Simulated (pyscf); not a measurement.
## Routes from H₃C–I + H atom (H•)

Candidate steps break at most two bonds and form at most two. Each was searched with GFN2-xTB (tblite) first. PySCF, gas phase, ωB97X-D3(BJ)/def2-SVP geometries. Energies: ωB97M-D3(BJ)/def2-TZVP, kJ/mol, from the separated reactants, doublet surface; ΔG‡ with ideal gas, 1 atm, RRHO with modes under 100 cm⁻¹ raised to 100, one conformer, R ln 2 for chiral ones without a mode under 150 cm⁻¹.

| products | type | ΔE‡ | ΔE | ΔG‡ 298 K | ΔG‡ 900 K | ν‡ (cm⁻¹) |
|---|---|---|---|---|---|---|
| I• + CH₄ | substitution at C | 39.4 | -207.6 | 63.6 | 115.9 | 1083i |
| •H₂C–I + H₂ | hydrogen abstraction | 52.1 | +0.4 | 66.9 | 120.3 | 1483i |

The table is incomplete: it lacks the abstraction of iodine, giving •CH₃ + HI, which is the main and much faster route. Plain bond fissions are not listed either. Each barrier is that of the saddle found; lower ones may exist. Left out: orbital degeneracy and the spin-orbit lowering of I, which is large for Br, Se, Te and I. Elements past Kr carry the def2 core potentials, without spin-orbit coupling.
